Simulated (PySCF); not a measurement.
Gas-phase reaction: 4 AlF2 + H2O2 → 2 AlOF + 3 F2 + 2 AlH

Energies from PySCF, thermal terms from the rigid-rotor harmonic-oscillator model, ideal gas at 1 bar. Table values come from the NASA 1993 polynomials. After a fit of one offset per element over all species, the range-separated, M06-2X, PBE0/def2-QZVP and CCSD(T)/def2-TZVPP enthalpies, where run, lie to one side of the table for AlF2 (+60 kJ/mol), AlOF (+153 kJ/mol), AlH (-36 kJ/mol): a fault of the table's entry, another state or a shared error of the levels is possible; this was not checked at source. S°(298 K) at PBE0/def2-TZVP differs from the NASA 1993 table for H2O2 (-8 J/mol/K), AlOF (+8 J/mol/K); whether the harmonic model or the table's entry is off was not settled. † marks an energy on the PBE0/def2-TZVP geometry and frequencies; other levels use their own. 6-31G* has spherical d functions here. Open shells (unrestricted): AlF2 (multiplicity 2); the rest are closed-shell singlets. B3LYP is the form with VWN-RPA correlation. No R ln 2 is added for the mirror-image form of H2O2. The harmonic model lacks anharmonicity and excited electronic states, which grow with temperature; levels with a mode under 35 cm⁻¹ are left out. Internal rotation in H2O2 is treated as a harmonic vibration of one conformer, which makes the entropy rough. The table's entry may be an old estimate for AlF2, AlOF, AlH (not checked at source).

```tsv
level	ΔH°(298 K), kJ	minus table	ΔG°(2500 K), kJ
table	2270.2	-	1804.6
B3LYP/6-31G*	2200.6	-69.6	1699.1
B3LYP/def2-TZVP†	2275.9	5.7	1783.3
M06-2X/def2-TZVP†	2407.4	137.2	1914.7
PBE/def2-TZVP†	2200.5	-69.7	1707.9
LDA/def2-TZVP†	2297.0	26.8	1804.4
ωB97X-V/def2-TZVP†	2296.4	26.2	1803.8
```
